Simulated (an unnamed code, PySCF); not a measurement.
This unnamed-code input computes a CCSD(T)/cc-pVDZ energy for triplet acetylene at a cis-bent (C2v) geometry, an excited state of C2H2, whose ground state is a linear singlet:

Unnamed-code input:
```yaml
crystal:
  periodic: [false, false, false]
  atoms:
    - {symbol: C, position_ang: [-0.67246682, 0.01573693, -0.02266366]}
    - {symbol: C, position_ang: [0.61858668, -0.17101379, 0.20267637]}
    - {symbol: H, position_ang: [-1.14942520, 0.65547605, -0.76887108]}
    - {symbol: H, position_ang: [1.47270601, 0.27618510, -0.31120519]}
basis:
  gaussian:
    orbitals: cc-pVDZ
magnetization: {spin_polarized: true, initial_magnetization: 2}
correlation: {method: ccsd_t, electrons: outside_noble_gas}
```

**Question.** Write the same calculation for PySCF and say what it gives.

**Answer.** 
```python
from pyscf import gto, scf, mp, cc as ccmod

mol = gto.M(
    atom='''
    C    -0.67246682    0.01573693   -0.02266366
    C     0.61858668   -0.17101379    0.20267637
    H    -1.14942520    0.65547605   -0.76887108
    H     1.47270601    0.27618510   -0.31120519
    ''',
    basis='cc-pvdz',
    charge=0,
    spin=2,
    verbose=4,
)

mf = scf.UHF(mol)
mf.conv_tol = 1e-10
mf.max_cycle = 100
mf.kernel()
mo, _, stable, _ = mf.stability(return_status=True)
if not stable:
    mf.kernel(mf.make_rdm1(mo, mf.mo_occ))
mp2 = mp.MP2(mf, frozen=2).run()
cc = ccmod.CCSD(mf, frozen=2)
cc.max_cycle = 100
cc.kernel()
et = cc.ccsd_t()
print(f'E(CCSD(T)) = {cc.e_tot + et:.9f}')
```
It gives -76.97749 Eh, and the unnamed code -76.97749 Eh, a difference of 0.00 mEh, from the treatment of integrals.
